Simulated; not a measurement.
Computed with an electronic-structure code on PBE0-D4/def2-TZVP structures; ΔE is electronic, products minus reactants. CBS: MP2 limit from def2 TZ/QZ plus the TZ coupled-cluster correction, frozen cores. This one scheme is used for every species. Functionals use def2-TZVPP. Each species was taken in one conformer, which may not be the lowest.

Consider the substitution at a C–F bond: `C#CCCF` + NH₃ → `C#CCCN` + H–F.

CCSD(T)/CBS gives -13.4 kJ/mol.

Q: Another level gave -6.6 kJ/mol. Which?
A. SCS-MP2/def2-TZVPP
B. MP2/def2-TZVPP
C. PBE0/def2-TZVPP
D. r2SCAN/def2-TZVPP

A: C. PBE0 -6.6, SCS-MP2/def2-TZVPP -11.3, MP2/def2-TZVPP -17.8, r2SCAN -0.8 kJ/mol.

Largest T1 diagnostic among the species: 0.011.

From PBE to PBE0 (25 % exact exchange), in def2-TZVPP and without D4, ΔE moves by −3.8 kJ/mol. The D4 term adds −4.7 kJ/mol with B3LYP and −2.6 kJ/mol with PBE0; it sums over pairs of atoms, weighted by their polarisabilities, and B3LYP, whose exchange is more repulsive, gets the larger term. In def2-TZVPP, CCSD(T) changes the Hartree–Fock value by −15.0 kJ/mol (the triples alone add −1.3 kJ/mol) and MP2 changes it by −22.0 kJ/mol.

B3LYP here is the variant with VWN-RPA as its local correlation; programs differ in this.

CCSD(T)/CBS has its own doubt, a few kJ/mol and more with outer-core shells, so smaller differences from it don't rank the levels.

Wall-clock times of runs on species here (2 to 12 atoms): PBE0-D4/def2-TZVPP single point (4 runs), 0.15 to 3.8 s each; CCSD(T)/def2-TZVPP single point (4 runs), 0.25 s to 3.6 min each. They ran on 2 to 4 threads of AMD EPYC 7R13 or Arm Neoverse N1 (where recorded). Some hosts were shared, and the program was a development build.
